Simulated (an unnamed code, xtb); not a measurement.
**Redistribution: C2H3F3 + CH4S → CHF3S + C2H6**

Species: C2H3F3 (1,1,1-trifluoroethane) `CC(F)(F)F`, singlet; CH4S (methanethiol) `CS`, singlet; CHF3S (trifluoromethanethiol) `FC(F)(F)S`, singlet; C2H6 (ethane) `CC`, singlet. The partners trade CH3 for SH; both sit on C, so the bond types are kept.

Shapes, held fixed at every level: PBE0-D4/def2-TZVP. Programs: unnamed code, xtb 6.7.1. The zero-point and thermal change to 298 K, harmonic and unscaled (PBE0-D4/def2-TZVP), is -0.7 kJ/mol.

```tsv
level	kind	ΔH(298 K) (kJ/mol)	less CCSD(T)/CBS estimate	core time (sum over the molecules)
GFN2-xTB	semi-empirical	+39.7	-2.8	–
HF/def2-TZVPP	Hartree–Fock	+52.0	+9.5	–
SPW92/def2-TZVPP	LDA	+33.4	-9.1	4.3 s
r2SCAN-D4/def2-TZVPP	meta-GGA	+37.3	-5.2	14 s
BHLYP-D4/def2-TZVPP	global hybrid	+44.1	+1.6	9.3 s
r2SCAN0-D4/def2-TZVPP	global hybrid	+41.5	-1.0	14 s
wB97M-V/def2-TZVPP	range-separated hybrid	+39.0	-3.5	35 s
B2PLYP/def2-TZVPP	double hybrid	+40.6	-1.9	17 s
CCSD(T)/CBS estimate	coupled cluster or CI	+42.5	0.0	13 min
```

The highest level, CCSD(T)/CBS estimate, gives ΔH(298 K) = +42.5 kJ/mol; the levels span +33.4 to +52.0. The column of differences is taken from that level and isn't an error. No measured value is set beside it here. The CBS estimate extrapolates MP2 from def2-TZVPP and def2-QZVPP and adds CCSD(T) − MP2 in the triple-zeta set, cores frozen. Core time is wall time times threads, on shared x86 and Arm servers, and rough.

Time and hardware: 41 of the runs behind this, on 1 to 4 threads of various AMD EPYC and Intel Xeon processors (where recorded). Among them: PBE0-D4/def2-TZVP vibrational analysis in the unnamed code (4 runs, 6 to 8 atoms), 7.5 to 60 s each on 2 to 4 threads. Some hosts were shared, so the times are rough. The unnamed code was a development build.
